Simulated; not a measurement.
For hematite (α-Fe2O3), PBE+U (U = 5.3 eV on Fe, ortho-atomic projectors; plane waves, PAW) gives, with the moment per Fe atom in the antiferromagnetic state:

```
Item                                 Value
---------------------------  -------------
equilibrium volume per atom  10.62 Å³/atom
magnetic moment                    3.87 μB
```

What does r²SCAN (PAW) give for the same quantities?


- equilibrium volume per atom: 9.96 Å³/atom (shrinks by 6.2 %)
- magnetic moment: 3.70 μB (shrinks by 0.17 μB)

For comparison: equilibrium volume per atom 10.06 Å³/atom (measured, 300 K, copied from a table, unchecked, not corrected to a static lattice; as tabulated in BurnMan's mineral tables).

Changes are worked out from the printed values.

Unless a cell is named, each level is at its own relaxed cell (PBE+U 10.62, r²SCAN 9.96 Å³/atom).

Spin-polarised runs: PBE+U (opposed moments), r²SCAN (opposed moments).

Caveats: results with U depend on the projectors and the PAW data (PBE+U). The program's density-functional and Hartree–Fock values are scalar-relativistic unless marked +SOC, with PAW data made under PBE.
